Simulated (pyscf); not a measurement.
# Routes from `[OH][Si]([F])([O][SiH3])[O][SiH3]` + `[OH2]` + `[FH]`

Both steps listed break three bonds and form three, with HF and water passing protons along. Each was searched with GFN2-xTB (tblite) first. Optimised with ωB97X-D3(BJ)/def2-SVP in PySCF. Energies: ωB97M-D3(BJ)/def2-TZVP, eV, from the separated reactants, singlet surface; ΔG‡ with ideal gas, 1 atm, RRHO with modes under 100 cm⁻¹ raised to 100, one conformer, R ln 2 for chiral ones without a mode under 150 cm⁻¹.

```csv
products,type,ΔE‡,ΔE,ΔG‡ 298 K,ΔG‡ 900 K,ν‡ (cm⁻¹)
F–Si(F)(O–SiH₃)–O–SiH₃ + H₂O + H₂O,multi-bond step,-0.17,-0.39,0.95,3.05,232i
HO–Si(OH)(O–SiH₃)–O–SiH₃ + HF + HF,multi-bond step,0.15,+0.43,–,–,603i
```

A dash marks a saddle under its separated products, where this table gives no free-energy barrier. Row 1: On the reactant side the descent ends in a bound adduct, 0.78 eV under the separated species and 0.63 eV under the saddle at ωB97X-D3(BJ)/def2-TZVP. On the product side the descent ends in an adduct with a O–Si contact (not fully relaxed), 0.44 eV under the separated species and 0.64 eV under the saddle at ωB97X-D3(BJ)/def2-TZVP. Row 2: On the reactant side the descent ends in an adduct with a O–Si contact, 0.04 eV under the separated species and 0.19 eV under the saddle at ωB97X-D3(BJ)/def2-TZVP. On the product side the descent ends in a bound adduct (not fully relaxed), 0.99 eV under the separated species and 0.73 eV under the saddle at ωB97X-D3(BJ)/def2-TZVP. 

Plain bond fissions and candidates not yet searched are not listed, and one of them may be faster. Each barrier is that of the saddle found; lower ones may exist.
